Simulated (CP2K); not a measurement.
# CH2BN (BH2(CN)) at MNDO, part 2 of 2

CP2K 2026.2. The steps go on from the part before.

**3. The triplet**

The input, calc.inp:

```
&FORCE_EVAL
  METHOD QS
  &DFT
    MULTIPLICITY 3
    UKS T
    ! Quickstep
    &QS
      METHOD MNDO
      EPS_DEFAULT 1.0E-10
      &SE
        &COULOMB
          CUTOFF [angstrom] 50
          RC_RANGE [angstrom] 0
        &END
        &EXCHANGE
          CUTOFF [angstrom] 50
          RC_RANGE [angstrom] 0
        &END
      &END
    &END
    ! isolated system
    &POISSON
      PERIODIC NONE
      POISSON_SOLVER ANALYTIC
    &END
    ! SCF settings
    &SCF
      SCF_GUESS ATOMIC
      EPS_SCF 1.0E-06
      MAX_SCF 100
      ADDED_MOS 2
      &DIAGONALIZATION
        ALGORITHM STANDARD
      &END
      &MIXING
        METHOD DIRECT_P_MIXING
        ALPHA 0.4
      &END
    &END
    ! extra output
    &PRINT
      &MOMENTS
        PERIODIC F
        REFERENCE COM
        MAX_MOMENT 1
      &END
      &MO ON
        ENERGIES T
        OCCUPATION_NUMBERS T
        NDIGITS 6
        &EACH
          QS_SCF 0
        &END
        ADD_LAST NUMERIC
      &END
      &HIRSHFELD OFF
      &END
    &END
  &END
  ! structure
  &SUBSYS
    ! box in angstrom
    &CELL
      ABC 18.5 19.3 16.1
      PERIODIC NONE
    &END
    &COORD
      SCALED T
      B    0.50438595   0.53386166   0.49958012
      H    0.56736541   0.53274404   0.50267453
      H    0.47184486   0.58559430   0.49737702
      C    0.46360703   0.46602902   0.49830373
      N    0.43263459   0.41440570   0.49732547
    &END
  &END
&END

&GLOBAL
  PROJECT_NAME calc
  RUN_TYPE ENERGY
  PRINT_LEVEL MEDIUM
&END
```

On the command line:

```bash
$ OMP_NUM_THREADS=1 cp2k.psmp -i calc.inp -o calc.out
```

What it wrote:

```text
CP2K| version string:                                       CP2K version 2026.2
 CP2K| Input file name                                                  calc.inp

 GLOBAL| Basis set file name                                           BASIS_SET
 GLOBAL| Potential file name                                           POTENTIAL
 GLOBAL| Coordinate file name                                      __STD_INPUT__
 GLOBAL| Method name                                                        CP2K
 GLOBAL| Project name                                                       calc
 GLOBAL| Run type                                                         ENERGY
 GLOBAL| FFT library                                                       FFTW3
 GLOBAL| Diagonalization library                                       ScaLAPACK
 GLOBAL| Global print level                                               MEDIUM
 GLOBAL| Total number of message passing processes                             1
 GLOBAL| Number of threads for this process                                    1
 GLOBAL| CPU model name                          Intel(R) Xeon(R) Platinum 8488C

 CELL| Volume [angstrom^3]:                                          5748.505000
 CELL| Vector a [angstrom]:      18.500     0.000     0.000   |a| =    18.500000
 CELL| Vector b [angstrom]:       0.000    19.300     0.000   |b| =    19.300000
 CELL| Vector c [angstrom]:       0.000     0.000    16.100   |c| =    16.100000
 CELL| Angle (b,c), alpha [degree]:                                    90.000000
 CELL| Angle (a,c), beta  [degree]:                                    90.000000
 CELL| Angle (a,b), gamma [degree]:                                    90.000000
 CELL| Numerically orthorhombic:                                             YES
 CELL| Periodicity                                                          NONE

 GENERATE|  Preliminary Number of Bonds generated:                             0
 GENERATE|  Achieved consistency in connectivity generation.

                                   2008 - 2015

 SEMIEMPIRICAL|                             Coulomb Integral cutoff/taper values
 SEMIEMPIRICAL| Cutoff [a.u.]                                             94.486
 SEMIEMPIRICAL| Taper  [a.u.]                                             94.486
 SEMIEMPIRICAL| Range  [a.u.]                                              0.000

 SEMIEMPIRICAL|                            Exchange Integral cutoff/taper values
 SEMIEMPIRICAL| Cutoff [a.u.]                                             94.486
 SEMIEMPIRICAL| Taper  [a.u.]                                             94.486
 SEMIEMPIRICAL| Range  [a.u.]                                              0.000

 ATOMIC KIND INFORMATION

  1. Atomic kind: B                                     Number of atoms:       1

     Orbital Basis Set                                              Boron_STO-6G

       Number of orbital shell sets:                                           2
       Number of orbital shells:                                               2
       Number of primitive Cartesian functions:                               12
       Number of Cartesian basis functions:                                    4
       Number of spherical basis functions:                                    4
       Norm type:                                                              2

     AE Potential information for                                          Boron
       Gaussian exponent of the core charge distribution:               2.974420
       Electronic configuration (s p d ...):                       2   1   0   0

  2. Atomic kind: H                                     Number of atoms:       2

     Orbital Basis Set                                           Hydrogen_STO-6G

       Number of orbital shell sets:                                           1
       Number of orbital shells:                                               1
       Number of primitive Cartesian functions:                                6
       Number of Cartesian basis functions:                                    1
       Number of spherical basis functions:                                    1
       Norm type:                                                              2

     AE Potential information for                                       Hydrogen
       Gaussian exponent of the core charge distribution:              12.500000
       Electronic configuration (s p d ...):                       1   0   0   0

  3. Atomic kind: C                                     Number of atoms:       1

     Orbital Basis Set                                             Carbon_STO-6G

       Number of orbital shell sets:                                           2
       Number of orbital shells:                                               2
       Number of primitive Cartesian functions:                               12
       Number of Cartesian basis functions:                                    4
       Number of spherical basis functions:                                    4
       Norm type:                                                              2

     AE Potential information for                                         Carbon
       Gaussian exponent of the core charge distribution:               3.373250
       Electronic configuration (s p d ...):                       2   2   0   0

  4. Atomic kind: N                                     Number of atoms:       1

     Orbital Basis Set                                           Nitrogen_STO-6G

       Number of orbital shell sets:                                           2
       Number of orbital shells:                                               2
       Number of primitive Cartesian functions:                               12
       Number of Cartesian basis functions:                                    4
       Number of spherical basis functions:                                    4
       Norm type:                                                              2

     AE Potential information for                                       Nitrogen
       Gaussian exponent of the core charge distribution:               3.555556
       Electronic configuration (s p d ...):                       2   3   0   0

 MOLECULE KIND INFORMATION

 All atoms are their own molecule, skipping detailed information

 TOTAL NUMBERS AND MAXIMUM NUMBERS

  Total number of            - Atomic kinds:                                   4
                             - Atoms:                                          5
                             - Shell sets:                                     8
                             - Shells:                                         8
                             - Primitive Cartesian functions:                 48
                             - Cartesian basis functions:                     14
                             - Spherical basis functions:                     14

  Maximum angular momentum of the orbital basis functions:                     1

 MODULE QUICKSTEP: ATOMIC COORDINATES IN ANGSTROM

   Atom Kind Element         X             Y             Z       Z(eff)     Mass
      1    1 B     5      9.331140     10.303530      8.043240   3.0000  10.8110
      2    2 H     1     10.496260     10.281960      8.093060   1.0000   1.0079
      3    2 H     1      8.729130     11.301970      8.007770   1.0000   1.0079
      4    3 C     6      8.576730      8.994360      8.022690   4.0000  12.0107
      5    4 N     7      8.003740      7.998030      8.006940   5.0000  14.0067

 SCF PARAMETERS         Density guess:                                    ATOMIC
                        --------------------------------------------------------
                        max_scf:                                             100
                        max_scf_history:                                       0
                        max_diis:                                              4
                        --------------------------------------------------------
                        eps_scf:                                        1.00E-06
                        eps_scf_history:                                0.00E+00
                        eps_diis:                                       1.00E-01
                        eps_eigval:                                     1.00E-05
                        --------------------------------------------------------
                        level_shift [a.u.]:                             0.000000
                        added MOs                                         2    2
                        --------------------------------------------------------
                        Mixing method:                           DIRECT_P_MIXING
                        --------------------------------------------------------
                        No outer SCF

 PW_GRID| Information for grid number                                          1
 PW_GRID| Cutoff [a.u.]                                                      1.0
 PW_GRID| spherical cutoff:                                                   NO
 PW_GRID|   Bounds   1             -7       7                Points:          15
 PW_GRID|   Bounds   2             -9       8                Points:          18
 PW_GRID|   Bounds   3             -7       7                Points:          15
 PW_GRID| Volume element (a.u.^3)   9.578         Volume (a.u.^3)     38792.8351
 PW_GRID| Grid span                                                    FULLSPACE

 POISSON| Solver                                                        ANALYTIC
 POISSON| Periodicity                                                       NONE

 Extrapolation method: initial_guess

 Spin 1

 Number of electrons:                                                          8
 Number of occupied orbitals:                                                  8
 Number of molecular orbitals:                                                10

 Spin 2

 Number of electrons:                                                          6
 Number of occupied orbitals:                                                  6
 Number of molecular orbitals:                                                 8

 Number of orbital functions:                                                 14
 Number of independent orbital functions:                                     14

 SCF WAVEFUNCTION OPTIMIZATION

  Step     Update method      Time    Convergence         Total energy    Change
  ------------------------------------------------------------------------------
     1 P_Mix/Diag. 0.40E+00    0.0     0.46304321       -11.5074634456 -1.15E+01
     2 P_Mix/Diag. 0.40E+00    0.0     0.29463847       -12.8788423244 -1.37E+00
     3 P_Mix/Diag. 0.40E+00    0.0     0.20674447       -13.8918259024 -1.01E+00
     4 P_Mix/Diag. 0.40E+00    0.0     0.14654870       -14.5734876687 -6.82E-01
     5 P_Mix/Diag. 0.40E+00    0.0     0.10242747       -15.0104558307 -4.37E-01
     6 P_Mix/Diag. 0.40E+00    0.0     0.07202978       -15.2834298455 -2.73E-01
     7 DIIS/Diag.  0.35E-02    0.0     0.09333037       -15.4515707679 -1.68E-01
     8 DIIS/Diag.  0.68E-02    0.0     0.06726720       -15.7172577238 -2.66E-01
     9 DIIS/Diag.  0.80E-02    0.0     0.04091058       -15.7148950555  2.36E-03
    10 DIIS/Diag.  0.62E-02    0.0     0.02555683       -15.7163245553 -1.43E-03
    11 DIIS/Diag.  0.49E-02    0.0     0.08223910       -15.7169423925 -6.18E-04
    12 DIIS/Diag.  0.32E-02    0.0     0.02733248       -15.7189089395 -1.97E-03
    13 DIIS/Diag.  0.17E-02    0.0     0.01894884       -15.7191395096 -2.31E-04
    14 DIIS/Diag.  0.50E-03    0.0     0.00747774       -15.7192219665 -8.25E-05
    15 DIIS/Diag.  0.22E-03    0.0     0.00076065       -15.7192302158 -8.25E-06
    16 DIIS/Diag.  0.88E-04    0.0     0.00034158       -15.7192305864 -3.71E-07
    17 DIIS/Diag.  0.30E-04    0.0     0.00016348       -15.7192306589 -7.25E-08
    18 DIIS/Diag.  0.49E-05    0.0     0.00004108       -15.7192306937 -3.48E-08
    19 DIIS/Diag.  0.34E-05    0.0     0.00000938       -15.7192306943 -5.97E-10
    20 DIIS/Diag.  0.33E-05    0.0     0.00003834       -15.7192306946 -2.99E-10
    21 DIIS/Diag.  0.22E-05    0.0     0.00001219       -15.7192306952 -5.61E-10
    22 DIIS/Diag.  0.20E-05    0.0     0.00000621       -15.7192306953 -1.51E-10
    23 DIIS/Diag.  0.19E-05    0.0     0.00000987       -15.7192306954 -7.96E-11
    24 DIIS/Diag.  0.17E-05    0.0     0.00000515       -15.7192306955 -1.20E-10
    25 DIIS/Diag.  0.16E-05    0.0     0.00001031       -15.7192306956 -5.33E-11
    26 DIIS/Diag.  0.13E-05    0.0     0.00001897       -15.7192306957 -1.01E-10
    27 DIIS/Diag.  0.91E-06    0.0     0.00002032       -15.7192306958 -1.44E-10
    28 DIIS/Diag.  0.86E-06    0.0     0.00001128       -15.7192306959 -9.68E-11
    29 DIIS/Diag.  0.76E-06    0.0     0.00000756       -15.7192306959 -3.10E-11
    30 DIIS/Diag.  0.66E-06    0.0     0.00000640       -15.7192306960 -1.05E-11
    31 DIIS/Diag.  0.54E-06    0.0     0.00000474       -15.7192306960 -2.76E-12
    32 DIIS/Diag.  0.40E-06    0.0     0.00000866       -15.7192306960  1.01E-12
    33 DIIS/Diag.  0.48E-06    0.0     0.00000238       -15.7192306960 -4.82E-12
    34 DIIS/Diag.  0.42E-06    0.0     0.00000116       -15.7192306960 -8.79E-13
    35 DIIS/Diag.  0.37E-06    0.0     0.00000053       -15.7192306960 -5.90E-13

  *** SCF run converged in    35 steps ***

  Core-core repulsion energy [eV]:                            512.20473057325296
  Core Hamiltonian energy [eV]:                              -660.87061916413109
  Two-electron integral energy [eV]:                         -558.15226361339057
  Electronic energy [eV]:                                    -939.94675097082643

  Total energy [eV]:                                         -427.74202039757347

  Atomic reference energy [eV]:                               433.90916481635452
  Heat of formation [kcal/mol]:                               142.21774012341442

 MO| ALPHA EIGENVALUES AND OCCUPATION NUMBERS
 MO|
 MO|  Index      Eigenvalue [a.u.]        Eigenvalue [eV]             Occupation
 MO|      1              -1.455748             -39.612918               1.000000
 MO|      2              -0.927948             -25.250761               1.000000
 MO|      3              -0.658347             -17.914533               1.000000
 MO|      4              -0.581142             -15.813680               1.000000
 MO|      5              -0.564886             -15.371333               1.000000
 MO|      6              -0.536885             -14.609389               1.000000
 MO|      7              -0.493207             -13.420844               1.000000
 MO|      8              -0.294962              -8.026334               1.000000
 MO|      9               0.012743               0.346761               0.000000
 MO|     10               0.045472               1.237350               0.000000
 MO| Sum:                                                               8.000000
 MO| E(Fermi):           -0.294962 a.u.         -8.026334 eV
 MO| Band gap:            0.307706 a.u.          8.373096 eV

 MO| BETA EIGENVALUES AND OCCUPATION NUMBERS
 MO|
 MO|  Index      Eigenvalue [a.u.]        Eigenvalue [eV]             Occupation
 MO|      1              -1.375824             -37.438084               1.000000
 MO|      2              -0.886714             -24.128715               1.000000
 MO|      3              -0.619136             -16.847543               1.000000
 MO|      4              -0.516818             -14.063343               1.000000
 MO|      5              -0.505824             -13.764175               1.000000
 MO|      6              -0.490607             -13.350092               1.000000
 MO|      7              -0.170831              -4.648548               0.000000
 MO|      8               0.006961               0.189407               0.000000
 MO| Sum:                                                               6.000000
 MO| E(Fermi):           -0.490607 a.u.        -13.350092 eV
 MO| Band gap:            0.319776 a.u.          8.701544 eV

 POPULATION ANALYSIS

 # Atom  Element  Kind  Atomic population (alpha,beta)   Net charge  Spin moment
      1     B        1           1.657779     1.371225    -0.029004     0.286554
      2     H        2           0.500597     0.467414     0.031989     0.033182
      3     H        2           0.500622     0.467307     0.032071     0.033315
      4     C        3           2.272906     1.717428     0.009666     0.555478
      5     N        4           3.068096     1.976626    -0.044722     1.091470
 # Total charge and spin         8.000000     6.000000    -0.000000

 SE_DIPOLE| Dipole type                                             non-periodic
 SE_DIPOLE| Moment [a.u.]          -0.18531220      -0.32373453      -0.00517134
 SE_DIPOLE| Moment [Debye]         -0.47101657      -0.82285102      -0.01314422
 SE_DIPOLE| Derivative [a.u.]       0.00000000       0.00000000       0.00000000

 ENERGY| Total FORCE_EVAL ( QS ) energy [hartree]            -15.719230695961592

 MEMORY| Estimated peak process memory [MiB]                                 187

 -------------------------------------------------------------------------------
 ----                             MULTIGRID INFO                            ----
 -------------------------------------------------------------------------------
 total grid count     :          1806              cutoff [a.u.]            1.00

 -------------------------------------------------------------------------------
 -                                                                             -
 -                                T I M I N G                                  -
 -                                                                             -
 -------------------------------------------------------------------------------
 SUBROUTINE                       CALLS  ASD         SELF TIME        TOTAL TIME
                                MAXIMUM       AVERAGE  MAXIMUM  AVERAGE  MAXIMUM
 CP2K                                 1  1.0    0.006    0.006    0.166    0.166
 qs_energies                          1  2.0    0.000    0.000    0.151    0.151
 scf_env_do_scf                       1  3.0    0.000    0.000    0.148    0.148
 scf_env_do_scf_inner_loop           35  4.0    0.004    0.004    0.148    0.148
 qs_scf_new_mos                      35  5.0    0.001    0.001    0.114    0.114
 calculate_dm_sparse                 70  6.0    0.000    0.000    0.068    0.068
 cp_dbcsr_plus_fm_fm_t               70  7.0    0.001    0.001    0.067    0.067
 dbcsr_multiply_generic              70  8.0    0.003    0.003    0.050    0.050
 make_m2s                           140  9.0    0.002    0.002    0.028    0.028
 qs_ks_update_qs_env                 35  5.0    0.000    0.000    0.026    0.026
 rebuild_ks_matrix                   35  6.0    0.000    0.000    0.024    0.024
 build_se_fock_matrix                35  7.0    0.001    0.001    0.024    0.024
 build_fock_matrix_coulomb           35  8.0    0.003    0.003    0.020    0.020
 dbcsr_complete_redistribute        210  8.3    0.007    0.007    0.019    0.019
 eigensolver_simple                  70  6.0    0.002    0.002    0.017    0.017
 -------------------------------------------------------------------------------

 -------------------------------------------------------------------------------
```

It took 1.2 s on 1 thread of Intel Xeon Platinum 8488C (Sapphire Rapids), shared host; peak memory 0.19 GiB.

**4. Summary of results**

What follows sums up all 2 parts.

Level: MNDO.

| quantity | value |
| --- | --- |
| singlet: total energy | -15.90032 Eh |
| singlet: dipole moment | 2.08 D |
| singlet: HOMO energy | -12.80 eV |
| singlet: LUMO energy | -0.33 eV |
| singlet: HOMO–LUMO gap | 12.47 eV |
| singlet: heat of formation | 28.6 kcal/mol |
| triplet: total energy | -15.71923 Eh |
| triplet: dipole moment | 0.95 D |
| triplet: HOMO energy (highest over α and β) | -8.03 eV |
| triplet: LUMO energy (lowest over α and β) | -4.65 eV |
| triplet: heat of formation | 142.2 kcal/mol |
| vertical energy of the triplet above the singlet | 4.928 eV |

What this shows: At this shape the triplet lies 4.93 eV (475 kJ/mol) above the singlet.
